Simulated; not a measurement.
Program: an electronic-structure code. Geometries: PBE0-D4/def2-TZVP. ΔE: electronic, gas phase. CCSD(T)/CBS adds triple-zeta CCSD(T) − MP2 to the extrapolated MP2 energy (def2 sets, frozen cores). This one scheme is used for every species. DFT in def2-TZVPP. One conformer a species, not always the lowest.

Consider the substitution at a C–C bond: `NCCCF` + NH₃ → `NCCN` + `CF`.

| level | ΔE (eV) |
| --- | --- |
| r2SCAN-D4 | 0.48 |
| PBE | 0.45 |
| r2SCANh | 0.48 |
| BHLYP | 0.45 |
| CCSD(T)/def2-SVP | 0.41 |
| MP2/def2-TZVPP | 0.50 |
| HF/def2-QZVPP | 0.44 |
| SCS-MP2/def2-QZVPP | 0.48 |

(1) What does CCSD(T)/CBS give? (Best estimate.)

Largest T1 diagnostic among the species: 0.009.

## Answers

(1) The program gave: +0.49 eV. The listed levels differ from it by -0.01, -0.04, -0.01, -0.04, -0.08, 0.01, -0.05, -0.01 eV.

At CCSD(T), def2-SVP lies −0.08 eV from the extrapolated value and def2-TZVPP −0.01 eV. In def2-TZVPP, CCSD(T) changes the Hartree–Fock value by +0.04 eV (the triples alone add +0.00 eV) and MP2 changes it by +0.06 eV.

CCSD(T)/CBS has its own doubt, a few kJ/mol and more with outer-core shells, so smaller differences from it don't rank the levels.

Wall times of runs on species here (4 to 13 atoms): PBE0-D4/def2-TZVPP single point (4 runs), 0.46 to 1.9 s each; PBE0-D4/def2-TZVP vibrational analysis (4 runs), 7.5 s to 1.8 min each. They ran on 2 to 4 threads of various AMD EPYC, Arm Neoverse and Intel Xeon processors (where recorded). Some hosts were shared with other jobs. The program was a development build.
